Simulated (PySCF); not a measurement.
**Do core-level shifts follow atomic charges?**

C₃H₈N (charge +1).
Bonds: C1–C2 (double), C2–C3, C3–N4. Hydrogens: H5, H6 on C1; H7 on C2; H8, H9 on C3; H10, H11, H12 on N4.

Binding energies: PySCF 2.14.0, delta-SCF UKS SCAN, pcX-2 on the ionised atom, pcseg-1 elsewhere, spin-free X2C. Charges: PBE0/pcSseg-1 ground-state density, for the ionised atom.

```
atom                   environment  C 1s (eV)  Mulliken (e)  IAO (e)  Hirshfeld (e)  ESP (e)
  C1          terminal =CH2 carbon     295.22        -0.097   -0.233         -0.031   -0.336
  C2              alkene CH carbon     295.59        -0.300   -0.193         -0.048   -0.251
  C3  sp3 carbon bound to nitrogen     297.99        -0.085   -0.158         +0.029   +0.201
```

Question: How well does each charge scheme correlate with the binding energies over these sites?

Answer: ESP: r = 1.00, slope 5.2 eV per e; Hirshfeld: r = 0.94, slope 35.1 eV per e; IAO: r = 0.91, slope 36.4 eV per e; Mulliken: r = 0.43, slope 5.4 eV per e. ESP charges have the highest r, on only 3 points.

Question: The point-charge model writes a binding energy as kq + V + constant, with V the potential of the other atoms' charges at the site. What does it give with the Mulliken charges?

Answer: V = Σ 14.40 eV Å × q/r over all other atoms: +5.83 eV at C1, +7.88 eV at C2, +7.67 eV at C3. Fitting binding energy − V to q gives k = 10.4 eV per e and leaves an rms residual of 0.33 eV, against 1.11 eV for the fit on q alone. The model has no term for differences in relaxation between sites.

The species carries charge +1, so core ionisation leaves charge +2. Isolated species at its PBE0-D3(BJ)/def2-SVP geometry (one conformer only).

The values belong to the conformer `[CH2:1]=[CH:2][CH2:3][NH3+:4]`: C1–C2–C3–N4 -113°.

Timing: of two timed runs behind this (inputs of 12 atoms), the shorter took 7 s of wall time and the longer 25 s, on one thread (processor not recorded). For example: PBE0/pcSseg-1 NMR shielding, 7 s.
